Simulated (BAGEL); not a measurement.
# HF/STO-3G (density fitting with qzvpp-jkfit) run of CH3AlO (SMILES [CH3][Al]=[O])

Aim: the vertical ionisation energy of CH3AlO at HF/STO-3G (density fitting with qzvpp-jkfit), from 2 runs. 

Program for the calculation: BAGEL 1.2.2.

### Step 1. The structure to begin with

The species is CH3AlO (6 atoms), meant as a singlet with charge 0. As SMILES, `[CH3][Al]=[O]`. The shape is that of a PBE0-D4/def2-TZVP optimisation.

Bond lengths: C1–Al2 1.935 Å, Al2–O3 1.596 Å, C1–H4 1.092 Å, C1–H5 1.092 Å, C1–H6 1.092 Å. Angles: C1–Al2–O3 180.0°, Al2–C1–H4 110.5°, Al2–C1–H5 110.5°, Al2–C1–H6 110.5°, H4–C1–H5 108.4°, H4–C1–H6 108.4°, H5–C1–H6 108.4°.

### Step 2. The energy at HF/STO-3G (density fitting with qzvpp-jkfit)

Input file hf.json:

```json
{ "bagel" : [

{
  "title" : "molecule",
  "basis" : "sto-3g",
  "df_basis" : "qzvpp-jkfit",
  "angstrom" : true,
  "geometry" : [
    { "atom" : "C", "xyz" : [   -0.412500,    0.498200,   -0.315400 ] },
    { "atom" : "Al", "xyz" : [    0.696700,   -0.841400,    0.532500 ] },
    { "atom" : "O", "xyz" : [    1.611700,   -1.946300,    1.232100 ] },
    { "atom" : "H", "xyz" : [    0.065200,    1.479100,   -0.263900 ] },
    { "atom" : "H", "xyz" : [   -1.383600,    0.560900,    0.180800 ] },
    { "atom" : "H", "xyz" : [   -0.577400,    0.249400,   -1.366100 ] }
  ]
},
{ "title" : "hf" },
{ "title" : "print", "file" : "orbitals.molden", "orbitals" : true }

]}
```

The run is started by

```
$ BAGEL_NUM_THREADS=1 BAGEL hf.json > hf.out
```

The program printed:

```text
* using 1 threads per process

  ===============================================================
  ===============================================================

  *** Geometry ***

  { "atom" : "C", "xyz" : [     -0.779512,      0.941462,     -0.596020 ] },
  { "atom" : "Al", "xyz" : [      1.316572,     -1.590016,      1.006279 ] },
  { "atom" : "O", "xyz" : [      3.045672,     -3.677974,      2.328332 ] },
  { "atom" : "H", "xyz" : [      0.123210,      2.795094,     -0.498699 ] },
  { "atom" : "H", "xyz" : [     -2.614625,      1.059947,      0.341662 ] },
  { "atom" : "H", "xyz" : [     -1.091128,      0.471298,     -2.581555 ] },

  Number of auxiliary basis functions:      334

  Since a DF basis is specified, we compute 2- and 3-index integrals:
    o Being stored without compression. Storage requirement is 0.001 GB

  Number of basis functions:       22
  Number of electrons      :       30

    * METHOD: MOLECULE                             0.05

  *** RHF ***

  === Nuclear Repulsion ===
    83.9095531779

      * DIIS with orbital gradients will be used.

  === RHF iteration (sto-3g) ===
      0       -351.66336817          0.03662322           0.00
      1       -351.27157754          0.08462027           0.00
      2       -351.93301676          0.00587753           0.00
      3       -351.93874266          0.00110295           0.00
      4       -351.93903389          0.00040632           0.00
      5       -351.93910240          0.00018581           0.00
      6       -351.93912743          0.00006047           0.00
      7       -351.93913034          0.00000870           0.00
      8       -351.93913037          0.00000181           0.00
      9       -351.93913037          0.00000014           0.00
     10       -351.93913037          0.00000006           0.00
     11       -351.93913037          0.00000001           0.00
     12       -351.93913037          0.00000000           0.00
    * SCF iteration converged.

    * Permanent dipole moment:
           (    0.687705,    -0.830370,     0.525864) a.u.

    * METHOD: HF                                   0.09

    * METHOD: PRINT                                0.00

  ===============================================================
```

It took 0.28 s on 1 thread of Arm Neoverse V2, shared host.

### Step 3. The doublet cation

Input file job.json:

```json
{ "bagel" : [

{
  "title" : "molecule",
  "basis" : "sto-3g",
  "df_basis" : "qzvpp-jkfit",
  "angstrom" : true,
  "geometry" : [
    { "atom" : "C", "xyz" : [      -0.412500,       0.498200,      -0.315400 ] },
    { "atom" : "Al", "xyz" : [       0.696700,      -0.841400,       0.532500 ] },
    { "atom" : "O", "xyz" : [       1.611700,      -1.946300,       1.232100 ] },
    { "atom" : "H", "xyz" : [       0.065200,       1.479100,      -0.263900 ] },
    { "atom" : "H", "xyz" : [      -1.383600,       0.560900,       0.180800 ] },
    { "atom" : "H", "xyz" : [      -0.577400,       0.249400,      -1.366100 ] }
  ]
},

{
  "title" : "uhf",
  "charge" : 1,
  "nopen" : 1
},

{
  "title" : "print",
  "file" : "orbitals.molden",
  "orbitals" : true
}

]}
```

The run is started by

```
$ BAGEL_NUM_THREADS=1 BAGEL job.json > job.out
```

The program printed:

```text
* using 1 threads per process

  ===============================================================
  ===============================================================

  *** Geometry ***

  { "atom" : "C", "xyz" : [     -0.779512,      0.941462,     -0.596020 ] },
  { "atom" : "Al", "xyz" : [      1.316572,     -1.590016,      1.006279 ] },
  { "atom" : "O", "xyz" : [      3.045672,     -3.677974,      2.328332 ] },
  { "atom" : "H", "xyz" : [      0.123210,      2.795094,     -0.498699 ] },
  { "atom" : "H", "xyz" : [     -2.614625,      1.059947,      0.341662 ] },
  { "atom" : "H", "xyz" : [     -1.091128,      0.471298,     -2.581555 ] },

  Number of auxiliary basis functions:      334

  Since a DF basis is specified, we compute 2- and 3-index integrals:
    o Being stored without compression. Storage requirement is 0.001 GB

  Number of basis functions:       22
  Number of electrons      :       30

    * METHOD: MOLECULE                             0.05

  *** Open-shell HF ***

  === Nuclear Repulsion ===
    83.9095531779

      * DIIS with orbital gradients will be used.

  === UHF iteration (sto-3g) ===
      0       -351.36614389          0.07499851           0.01
      1       -350.97736659          0.17104519           0.01
      2       -351.10251641          0.09564667           0.01
      3       -351.65478660          0.05004855           0.01
      4       -351.75898082          0.01369540           0.01
      5       -351.77464260          0.00415810           0.01
      6       -351.77698492          0.00083860           0.01
      7       -351.77719125          0.00083313           0.01
      8       -351.77740564          0.00007959           0.01
      9       -351.77743888          0.00007457           0.01
     10       -351.77747094          0.00004983           0.01
     11       -351.77749344          0.00003184           0.01
     12       -351.77749611          0.00002907           0.01
     13       -351.77749642          0.00002907           0.01
     14       -351.77749777          0.00003023           0.01
     15       -351.77749393          0.00002048           0.01
     16       -351.77749741          0.00000709           0.01
     17       -351.77749779          0.00000117           0.01
     18       -351.77749779          0.00000040           0.01
     19       -351.77749779          0.00000020           0.01
     20       -351.77749779          0.00000011           0.01
     21       -351.77749779          0.00000004           0.01
     22       -351.77749779          0.00000004           0.01
     23       -351.77749779          0.00000004           0.01
     24       -351.77749779          0.00000003           0.01
     25       -351.77749779          0.00000001           0.01
    * SCF iteration converged.

    * S^2 (UHF) is 0.7666

    * Permanent dipole moment:
           (    0.198233,    -0.239201,     0.151661) a.u.

    * METHOD: UHF                                  0.22

    * METHOD: PRINT                                0.00

  ===============================================================
```

Wall time 0.4 s (1 thread of Arm Neoverse V2, shared host).

### Step 4. Results

At HF/STO-3G (density fitting with qzvpp-jkfit):

| quantity | value |
| --- | --- |
| singlet CH3AlO: total energy | -351.93913 Eh |
| singlet CH3AlO: dipole moment | 3.05 D |
| singlet CH3AlO: HOMO energy | -5.95 eV |
| singlet CH3AlO: LUMO energy | 9.89 eV |
| singlet CH3AlO: HOMO–LUMO gap | 15.84 eV |
| doublet cation: total energy | -351.77750 Eh |
| doublet cation: ⟨S²⟩ | 0.767 |
| vertical ionisation energy (to the doublet cation) | 4.398 eV |

Removing an electron at fixed nuclei costs 4.40 eV (424 kJ/mol). The negative HOMO energy of the first species, 5.95 eV, lies 1.55 eV above that difference. In a minimal basis such a difference can be off by several eV, whatever the method.
